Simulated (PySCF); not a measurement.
Gas-phase reaction: 2 CH3SiH2 + C4H8 (1-butene) + Si ⇌ 3 (CH3)2Si

Computed with PySCF and rigid-rotor harmonic-oscillator thermochemistry at 1 bar. † marks an energy on the PBE0/def2-TZVP geometry and frequencies; other levels use their own. MP2 freezes the core. 6-31G* has spherical d functions here. Open shells (unrestricted): CH3SiH2 (multiplicity 2), Si (multiplicity 3); the rest are closed-shell singlets. Spin-orbit splitting is ignored; it lowers the true energy and changes the entropy of Si. CH3SiH2, (CH3)2Si: computed as isolated molecules; such fragments, hydroxides, amides, oligomers or adducts are transient or little studied in the gas. MP2 isn't extrapolated to the basis-set limit.

```csv
level,"ΔH°(298 K), kJ"
BLYP/def2-TZVP†,-279
HF/6-31G*,[?]
HF/def2-TZVP†,-91
M06-2X/def2-TZVP†,[?]
MP2/def2-SVP†,[?]
MP2/def2-TZVPP†,[?]
PBE/def2-SVP,-267
PBE/def2-TZVP†,-286
LDA/def2-TZVP†,-350
ωB97M-V/def2-TZVP†,-334
ωB97X-V/def2-TZVP†,-299
```

Some entries are withheld; supply them.


- HF/6-31G*, ΔH°(298 K), kJ: -97
- M06-2X/def2-TZVP†, ΔH°(298 K), kJ: -312
- MP2/def2-SVP†, ΔH°(298 K), kJ: -214
- MP2/def2-TZVPP†, ΔH°(298 K), kJ: -274
